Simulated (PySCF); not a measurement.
Species: C4H7N.
Structure used (GFN2-xTB), in Å, numbered top down from 1:
```
atom  x, y, z in Å
C1     2.7712    0.0914    0.0322
C2     1.6204   -0.0100   -0.2794
C3     0.2202   -0.1308   -0.6230
C4    -0.6794    0.1144    0.6073
N5    -2.0997    0.0141    0.3432
H6     3.7830    0.1777    0.2938
H7    -0.0221    0.5967   -1.4054
H8     0.0345   -1.1350   -1.0195
H9    -0.4817    1.1142    1.0035
H10   -0.4308   -0.6128    1.3853
H11   -2.3805    0.6898   -0.3600
H12   -2.3338   -0.9104   -0.0040
```

A PySCF run (density fitting, gas phase, GFN2-xTB geometry) gave HOMO -6.68 eV, LUMO 1.44 eV, dipole 1.22 D and E = -211.063 Eh.

Task: Which of these levels was it?
A. PBE0/cc-pVDZ
B. OLYP/pcSseg-1
C. PW91/pcSseg-1
D. PBE0/pcSseg-1
E. wB97X-D/def2-SVPD

Result: A. It is PBE0/cc-pVDZ. All candidates on this geometry:

```csv
level and settings,kind,basis functions,SCF cycles,E (Eh),HOMO (eV),LUMO (eV),dipole (D)
OLYP/pcSseg-1,GGA,120,15,-211.2028,-5.27,0.19,1.23
"PW91/pcSseg-1, energy threshold 1e-08 Eh, damping 0.1 at the start, DIIS from the seventh cycle",GGA,120,18,-211.1971,-5.48,0.02,1.24
PBE0/pcSseg-1,global hybrid,120,14,-211.0286,-6.89,1.05,1.26
"PBE0/cc-pVDZ, energy threshold 1e-06 Eh",global hybrid,105,7,-211.0633,-6.68,1.44,1.22
wB97X-D/def2-SVPD,range-separated hybrid,156,13,-211.0967,-8.91,2.23,1.23
```

The nearest other candidate, by the summed differences of HOMO and LUMO, is PBE0/pcSseg-1: its HOMO differs by -0.21 eV and its LUMO by -0.39 eV. wB97X-D ran without the empirical dispersion term, which would shift the total energy alone. Cycle counts include a coarse-grid stage where the run had one.

Wall time of the runs with 12 atoms in the input: PBE0/cc-pVDZ indirect spin-spin coupling, 7.4 s; PBE0/pcSseg-1 NMR shielding, 8.9 s; OLYP/pcSseg-1 NMR shielding, 11 s; TDDFT wB97X-D/def2-SVPD, 15 s; PW91/pcSseg-1 NMR shielding, 18 s. They ran on one thread of Arm Neoverse V1 (where recorded). Each time covers all that its run computed. Some hosts were shared with other jobs.
